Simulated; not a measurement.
C5H10 can be A, `CC1(C)CC1`, or B, `C[C@H]1C[C@@H]1C`.

Gas-phase electronic energies from the program, PBE0-D4/def2-TZVP geometries. CCSD(T)/CBS adds triple-zeta CCSD(T) − MP2 to the extrapolated MP2 energy (def2 sets, frozen cores). DFT in def2-TZVPP. B3LYP here is the variant with VWN-RPA as its local correlation; programs differ in this.

A:

```xyz
15

C     0.5207    1.4295   -0.2917
C    -0.0413    0.0568   -0.0353
C    -1.4569   -0.1410   -0.5072
C     0.3849   -0.6514    1.2148
C     0.8949   -1.1102   -0.1227
H     1.5478    1.5120    0.0715
H     0.5246    1.6582   -1.3620
H    -0.0751    2.1977    0.2111
H    -2.1367    0.5607   -0.0137
H    -1.8085   -1.1532   -0.2940
H    -1.5369    0.0210   -1.5867
H     1.0793   -0.1466    1.8764
H    -0.3421   -1.2753    1.7215
H     0.5120   -2.0436   -0.5184
H     1.9333   -0.9149   -0.3636
```

B:

```xyz
15

C     1.0541    1.6135    0.5231
C     0.1298    0.4329    0.5973
C    -1.1801    0.4538   -0.1346
C    -0.0757   -0.4537   -0.5912
C    -0.2042   -1.9403   -0.4262
H     2.0907    1.3224    0.7154
H     0.7811    2.3820    1.2519
H     1.0172    2.0719   -0.4690
H     0.1172   -0.0772    1.5570
H    -2.0424   -0.0028    0.3377
H    -1.4080    1.3297   -0.7314
H     0.4420   -0.1379   -1.4931
H     0.7755   -2.4248   -0.3883
H    -0.7675   -2.3872   -1.2503
H    -0.7297   -2.1825    0.5018
```

Which isomer does CCSD(T)/CBS put lower? Give the gap. (Best estimate.)

The calculation gave: A, by 1.1 kcal/mol.

Give E(B) − E(A) in kcal/mol with PBE-D4, HF/def2-TZVPP, B3LYP-D4, B2PLYP, ωB97M-V, CCSD/def2-TZVPP, MP2/def2-TZVPP. (An estimate is asked.)

Computed: PBE-D4 0.6, HF/def2-TZVPP 0.0, B3LYP-D4 0.7, B2PLYP 0.6, ωB97M-V 0.9, CCSD/def2-TZVPP 0.9, MP2/def2-TZVPP 1.4. None reverses the order clearly.

Largest T1 diagnostic: 0.008.

In def2-TZVPP, CCSD(T) changes the Hartree–Fock value by +1.0 kcal/mol (the triples alone add +0.2 kcal/mol) and MP2 changes it by +1.4 kcal/mol.

Wall times of runs on species here (15 atoms): PBE-D4/def2-TZVPP single point (2 runs), 3.2 to 5 s each; PBE0-D4/def2-TZVPP single point (2 runs), 3.5 to 5.5 s each; B97M-V/def2-TZVPP single point, 13 s; wB97M-V/def2-TZVPP single point (2 runs), 14 to 21 s each; PBE0-D4/def2-TZVP vibrational analysis, 3.6 min; CCSD(T)/def2-TZVPP single point (2 runs), 13 to 20 min each. They ran on 4 threads of Arm Neoverse N1 or Arm Neoverse V1. The hosts were shared, so the times are rough. The program was a development build.
